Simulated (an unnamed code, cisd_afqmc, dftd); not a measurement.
Species: C2H6O, charge 0, singlet. C2H6O (methoxymethane, SMILES O(C)C).
B3LYP-D3(BJ)/def2-TZVP minimum from the unnamed code:
```
O
C 1 1.4094
H 2 1.0890 1 107.47
H 2 1.0983 3 109.03 1 120.94
H 2 1.0983 3 109.03 4 118.12
C 1 1.4094 2 112.50 3 -180.00
H 6 1.0890 1 107.47 2 -180.00
H 6 1.0983 7 109.03 1 -120.94
H 6 1.0983 7 109.03 8 -118.12
```

Property: enthalpy of formation at 298 K (by atomisation, with harmonic B3LYP-D3(BJ) thermal terms and the atoms' measured values of the G2/97 table; no spin-orbit terms), in kcal/mol. Radicals and triplets start from unrestricted determinants; spin-orbit coupling is neglected. Correlated methods leave the cores frozen. Rows without X2C or -DK are non-relativistic. AFQMC/CISD: phaseless, guided by CISD from CCSD amplitudes; bars are statistical, one sigma. Outlying blocks are dropped, and bars are widened where a walk drifts. Over all cases where full CI ran beside it in this data, AFQMC minus full CI had a median of +0.1 mEh and passed +0.4 mEh in a tenth of the cases. CBS(X,Y): correlation extrapolated as X^-3, Hartree-Fock from the larger set. A bracket is a step between two methods taken in the basis named. The functionals are non-relativistic, so their misses hold any scalar relativity. '+ core + X2C': CCSD(T) terms for core correlation (cc-pwCVTZ) and scalar relativity (cc-pVTZ-DK). Where a partner has so few electrons that a lower coupled-cluster level is exact, that level stands in.

Measured: -44.0 kcal/mol, -184.0 kJ/mol (Active Thermochemical Tables 1.112 (ions: stationary electron), as tabulated in the package chemicals); atomic spin-orbit terms, which the calculations lack, would raise the computed values.

```tsv
level	program	enthalpy of formation at 298 K (kcal/mol)	error against that value
HF/cc-pVDZ	unnamed code	180.1	224.1
CAM-B3LYP-D3(BJ)/def2-TZVPD	unnamed code + dftd3	-47.5	-3.5
CAM-B3LYP-D4/def2-TZVPD	unnamed code + dftd4	-47.6	-3.6
wB97M-V/def2-TZVPD	unnamed code	-43.8	0.2
CCSDT(Q)/cc-pVDZ	unnamed code	13.4	57.4
AFQMC/CISD/cc-pVDZ	cisd_afqmc	13.2 ± 0.3	57.2
CCSD(T)/CBS(cc-pVTZ,cc-pVQZ) + [AFQMC/CISD - CCSD(T)]/cc-pVDZ + core + X2C	unnamed code + cisd_afqmc	-45.5 ± 0.3	-1.5
CCSD(T)/CBS(cc-pVTZ,cc-pVQZ) + [CCSDT(Q) - CCSD(T)]/cc-pVDZ + core + X2C	unnamed code	-45.2	-1.2
```
